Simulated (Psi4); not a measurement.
# BCl (SMILES [B]Cl) at wB97M-V/cc-pwCVTZ (sweep point 5)

Aim: the vertical electron affinity of BCl at wB97M-V/cc-pwCVTZ (sweep point 5), from 2 runs. 

The calculation is run with Psi4 1.11.

## Step 1: The molecule

BCl has 2 atoms, charge 0, and is taken as a singlet. SMILES: `[B]Cl`. Geometry: relaxed at PBE0-D4/def2-TZVP.

Bond lengths: B1–Cl2 1.718 Å.

## Step 2: The energy at wB97M-V/cc-pwCVTZ (sweep point 5)

bcl.dat

```
memory 1600 MB

molecule geom {
  0 1
  B      0.00000000     0.00000000    -0.13163832
  Cl     0.00000000     0.00000000     3.11462770
  units bohr
  symmetry c1
}

set basis cc-pwCVTZ
set puream true
set scf_type pk
set dft_radial_points 99
set dft_spherical_points 590

e = energy("wb97m-v")
```

Launch:

```bash
psi4 -i bcl.dat -o bcl.out -n 1
```

bcl.out:

```text
[...]
  Running in c1 symmetry.
[...]
  Nuclear repulsion =   26.183929313346905
[...]
  Multiplicity = 1
[...]
  Nalpha       = 11
  Nbeta        = 11
[...]
    Number of basis functions: 102
[...]
   @RKS iter   1:  -484.97233470990159   -4.19973e-01   2.28792e-03 ADIIS/DIIS
[...]
   @RKS iter   7:  -484.98418034222658   -1.70488e-07   8.88427e-07 DIIS
[...]
    Orbital Energies [Eh]
    ---------------------
    Doubly Occupied:
       1A   -101.913331     2A     -9.689587     3A     -7.389297
       4A     -7.387262     5A     -7.387262     6A     -7.006897
       7A     -1.006493     8A     -0.612236     9A     -0.488136
      10A     -0.488136    11A     -0.355161
[...]
  @RKS Final Energy:  -484.98418034222658
   => Energetics <=
    Nuclear Repulsion Energy =             26.1839293133469049
    One-Electron Energy =                -719.4956039218062642
    Two-Electron Energy =                 232.8435052565352521
    DFT Exchange-Correlation Energy =     -24.6083822004704800
    Empirical Dispersion Energy =           0.0000000000000000
    VV10 Nonlocal Energy =                  0.0923712101680545
    Total Energy =                       -484.9841803422265798
[...]
 Multipole Moments:
 ------------------------------------------------------------------------------------
     Multipole            Electronic (a.u.)      Nuclear  (a.u.)        Total (a.u.)
 ------------------------------------------------------------------------------------
 L = 1.  Multiply by 2.5417464519 to convert [e a0] to [Debye]
 Dipole X            :         -0.0000000            0.0000000           -0.0000000
 Dipole Y            :          0.0000000            0.0000000            0.0000000
 Dipole Z            :         -0.2645141            0.8694190            0.6049050
 Magnitude           :                                                    0.6049050
[...]
```

Wall time 16 s (1 thread of Intel Xeon Platinum 8488C (Sapphire Rapids), shared host); peak memory 0.94 GiB.

## Step 3: The doublet anion at the same level

bcl.in

```
memory 1600 mb

molecule system {
  -1 2
  B      0.00000000     0.00000000    -0.13163832
  Cl     0.00000000     0.00000000     3.11462770
  units bohr
  symmetry c1
}

set {
  basis                cc-pwCVTZ
  reference            uks
  puream               true
  scf_type             pk
  dft_radial_points    99
  dft_spherical_points 590
  maxiter              100
}

result = energy("wb97m-v")
```

Launch:

```bash
psi4 bcl.in bcl.out -n 1
```

bcl.out:

```text
[...]
  Running in c1 symmetry.
[...]
  Nuclear repulsion =   26.183929313346905
[...]
  Multiplicity = 2
[...]
  Nalpha       = 12
  Nbeta        = 11
[...]
    Number of basis functions: 102
[...]
   @UKS iter   1:  -484.88230696833978   -3.29945e-01   3.58774e-03 ADIIS/DIIS
[...]
   @UKS iter   8:  -484.96033824760656   -1.31528e-07   5.02955e-07 DIIS
[...]
   @S^2 Observed:                7.517137775E-01
[...]
    Orbital Energies [Eh]
    ---------------------
    Alpha Occupied:
       1A   -101.650779     2A     -9.427496     3A     -7.127208
       4A     -7.125844     5A     -7.125109     6A     -6.681394
       7A     -0.748899     8A     -0.356002     9A     -0.245458
      10A     -0.241244    11A     -0.095686    12A      0.035025
    Alpha Virtual:
      13A      0.254828    14A      0.329483    15A      0.441718
      16A      0.456094    17A      0.462521    18A      0.490587
      19A      0.590322    20A      0.630161    21A      0.631013
      22A      0.636180    23A      0.638238    24A      0.702366
      25A      0.709410    26A      0.814156    27A      0.816210
[...]
  @UKS Final Energy:  -484.96033824760656
   => Energetics <=
    Nuclear Repulsion Energy =             26.1839293133469049
    One-Electron Energy =                -725.3012551998402841
    Two-Electron Energy =                 238.7736740954312609
    DFT Exchange-Correlation Energy =     -24.7116819220498343
    Empirical Dispersion Energy =           0.0000000000000000
    VV10 Nonlocal Energy =                  0.0949954655054164
    Total Energy =                       -484.9603382476065576
[...]
 Multipole Moments:
 ------------------------------------------------------------------------------------
     Multipole            Electronic (a.u.)      Nuclear  (a.u.)        Total (a.u.)
 ------------------------------------------------------------------------------------
 L = 1.  Multiply by 2.5417464519 to convert [e a0] to [Debye]
 Dipole X            :         -0.0000000            0.0000000           -0.0000000
 Dipole Y            :         -0.0000000            0.0000000           -0.0000000
 Dipole Z            :          1.4571768            0.8694190            2.3265958
 Magnitude           :                                                    2.3265958
[...]
```

Run time: 24 s. Hardware: 1 thread of Intel Xeon Platinum 8488C (Sapphire Rapids), shared host; peak memory 0.94 GiB.

## Step 4: What came out

At wB97M-V/cc-pwCVTZ (sweep point 5):

| quantity | value |
| --- | --- |
| singlet BCl: total energy | -484.98418 Eh |
| singlet BCl: dipole moment | 1.54 D |
| singlet BCl: HOMO energy | -9.66 eV |
| singlet BCl: LUMO energy | 0.32 eV |
| singlet BCl: HOMO–LUMO gap | 9.99 eV |
| doublet anion: total energy | -484.96034 Eh |
| doublet anion: HOMO energy (highest over α and β) | 0.95 eV |
| doublet anion: LUMO energy (lowest over α and β) | 6.93 eV |
| doublet anion: ⟨S²⟩ | 0.752 |
| vertical electron affinity (to the doublet anion) | -0.649 eV |

The anion lies 0.65 eV (62.6 kJ/mol) above the neutral: the electron isn't bound at this level, and such a value depends on the basis. Without diffuse functions anions come out too high. The HOMO (doublet anion) lies at positive energy, 0.95 eV; only total energies tell whether the electron is bound.
